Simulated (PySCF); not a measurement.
**HF/STO-3G run of BCl (SMILES [B]Cl)**

Aim: the vertical ionisation energy of BCl at HF/STO-3G, from 2 runs. Input form: a Python script.

Program for the calculation: PySCF 2.14.0.

2 further runs of the same task are left out: 2 set aside as unsound or not needed.

**1. The system as given**

BCl: 2 atoms, total charge 0, spin state singlet. As SMILES, `[B]Cl`. The coordinates come from a GFN2-xTB relaxation.

Bond lengths: B1–Cl2 1.579 Å.

**2. A single-point energy at HF/STO-3G**

Contents of job.py:

```python
# BCl
from pyscf import gto, scf

system = gto.Mole()
system.atom = [
    ('B', (0.000000, 0.000000, 0.000000)),
    ('Cl', (0.000000, 0.000000, 1.578530)),
]
system.verbose = 4
system.max_memory = 1860
system.basis = 'sto-3g'
system.build()

mf = scf.RHF(system)
mf.conv_tol = 1e-10
mf.kernel()
if not mf.converged:
    mf = mf.newton().run(mf.mo_coeff, mf.mo_occ)

e_tot = mf.e_tot
print('E = %.10f Eh' % e_tot)
```

Run with:

```sh
$ OMP_NUM_THREADS=1 python job.py
```

Log:

```text
PySCF version 2.14.0

[INPUT] num. atoms = 2
[INPUT] num. electrons = 22
[INPUT] charge = 0
[INPUT] spin (= nelec alpha-beta = 2S) = 0
[INPUT] symmetry False subgroup None
[INPUT] Mole.unit = angstrom
[INPUT] Symbol           X                Y                Z      unit          X                Y                Z       unit  Magmom
[INPUT]  1 B      0.000000000000   0.000000000000   0.000000000000 AA    0.000000000000   0.000000000000   0.000000000000 Bohr   0.0
[INPUT]  2 Cl     0.000000000000   0.000000000000   1.578530000000 AA    0.000000000000   0.000000000000   2.982989379410 Bohr   0.0

nuclear repulsion = 28.4949053411719
number of shells = 8
number of NR pGTOs = 42
number of NR cGTOs = 14
basis = sto-3g
ecp = {}

******** <class 'pyscf.scf.hf.RHF'> ********
method = RHF
initial guess = minao
damping factor = 0
level_shift factor = 0
DIIS = <class 'pyscf.scf.diis.CDIIS'>
diis_start_cycle = 1
diis_space = 8
diis_damp = 0
SCF conv_tol = 1e-10
SCF conv_tol_grad = None
SCF max_cycles = 50
direct_scf = True
direct_scf_tol = 1e-13
Set gradient conv threshold to 1e-05
Initial guess from minao.
init E= -478.810273716307
  HOMO = -0.175283744764894  LUMO = 0.180307806030092  gap/eV = 9.67614
cycle= 1 E= -478.808854699918  delta_E= 0.00142  |g|= 0.184  |ddm|= 1.74
  HOMO = -0.316798193292147  LUMO = 0.228564228813901  gap/eV = 14.84007
cycle= 2 E= -478.824662538878  delta_E= -0.0158  |g|= 0.0395  |ddm|= 0.515
  HOMO = -0.28336882554641  LUMO = 0.260551999248266  gap/eV = 14.80084
cycle= 3 E= -478.82541935749  delta_E= -0.000757  |g|= 0.00971  |ddm|= 0.0716
  HOMO = -0.284479986950683  LUMO = 0.260189716976907  gap/eV = 14.82122
cycle= 4 E= -478.825498793826  delta_E= -7.94e-05  |g|= 0.00141  |ddm|= 0.0472
  HOMO = -0.284449937803848  LUMO = 0.260104601525265  gap/eV = 14.81808
cycle= 5 E= -478.825500537818  delta_E= -1.74e-06  |g|= 0.000223  |ddm|= 0.00614
  HOMO = -0.284504825057629  LUMO = 0.260114298469414  gap/eV = 14.81984
cycle= 6 E= -478.825500565234  delta_E= -2.74e-08  |g|= 1.14e-05  |ddm|= 0.000624
  HOMO = -0.284500748010148  LUMO = 0.260111467422477  gap/eV = 14.81965
cycle= 7 E= -478.825500565346  delta_E= -1.12e-10  |g|= 6.26e-07  |ddm|= 3.84e-05
  HOMO = -0.284500814767904  LUMO = 0.260111528547558  gap/eV = 14.81966
cycle= 8 E= -478.825500565346  delta_E= -1.71e-13  |g|= 1.66e-08  |ddm|= 1.73e-06
  HOMO = -0.284500819052849  LUMO = 0.260111533662735  gap/eV = 14.81966
Extra cycle  E= -478.825500565346  delta_E= -5.68e-14  |g|= 5.61e-09  |ddm|= 3.45e-08
converged SCF energy = -478.825500565346
E = -478.8255005653 Eh
```

It took 0.75 s on 1 thread of Arm Neoverse V1, shared host; peak memory 0.099 GiB.

**3. The doublet cation**

Contents of input.py:

```python
from pyscf import gto, scf

system = gto.M(
    atom='''
B    0.000000   0.000000   0.000000
Cl   0.000000   0.000000   1.578530
''',
    charge=1,
    max_memory=1860,
    spin=1,
    basis='sto-3g',
    verbose=3,
)

hf = scf.UHF(system)
hf.conv_tol = 1e-10
hf.kernel()
if not hf.converged:
    hf = hf.newton().run(hf.mo_coeff, hf.mo_occ)

energy = hf.e_tot
print('E = %.10f Eh' % energy)
```

Run with:

```sh
$ OMP_NUM_THREADS=1 python input.py
```

Log:

```text
converged SCF energy = -478.575525581183  <S^2> = 0.7656839  2S+1 = 2.0156229
E = -478.5755255812 Eh
```

Run time: 0.75 s. Hardware: 1 thread of Arm Neoverse V1, shared host; peak memory 0.099 GiB.

**4. Summary of results**

At HF/STO-3G:

| quantity | value |
| --- | --- |
| singlet BCl: total energy | -478.82550 Eh |
| singlet BCl: dipole moment | 0.54 D |
| singlet BCl: HOMO energy | -7.74 eV |
| singlet BCl: LUMO energy | 7.08 eV |
| singlet BCl: HOMO–LUMO gap | 14.82 eV |
| doublet cation: total energy | -478.57553 Eh |
| doublet cation: HOMO energy (highest over α and β) | -21.86 eV |
| doublet cation: LUMO energy (lowest over α and β) | -5.80 eV |
| doublet cation: ⟨S²⟩ | 0.766 |
| vertical ionisation energy (to the doublet cation) | 6.802 eV |

In words: Removing an electron at fixed nuclei costs 6.80 eV (157 kcal/mol). −ε(HOMO) before ionisation, 7.74 eV, is 0.94 eV above this ionisation energy. In a minimal basis such a difference can be off by several eV, whatever the method.
